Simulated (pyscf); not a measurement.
Single points on ωB97X-D3(BJ)/def2-SVP structures (PySCF, gas phase).

For O=Cr(=O)(OH)–Cl (SMILES [O]=[Cr](=[O])([OH])[Cl]) + H₂O (SMILES O) -> O=Cr(=O)(OH)–OH (SMILES [O]=[Cr](=[O])([OH])[OH]) + HCl (SMILES Cl), a four-centre exchange (singlet surface; Cl–Cr, H–O broken, Cr–O, Cl–H formed), PBE/def2-TZVP gives ΔE‡ = 17.1 kcal/mol and ΔE = +5.6 kcal/mol (zero: the separated reactants). In which direction and how far do r²SCAN/def2-TZVP, M06-2X/def2-TZVP, ωB97M-D3(BJ)/def2-TZVP move these?

r²SCAN: ΔE‡ = 16.7 kcal/mol, ΔE = +5.4 kcal/mol; M06-2X: ΔE‡ = 19.7 kcal/mol, ΔE = +6.6 kcal/mol; ωB97M-D3(BJ): ΔE‡ = 20.6 kcal/mol, ΔE = +5.9 kcal/mol. PBE's barrier lies among them. Its reaction energy lies within about 1 kcal/mol of all three. M06-2X was parametrised for main-group chemistry, so chromium is outside its intended domain. One saddle was located; it need not be the lowest between these sides.
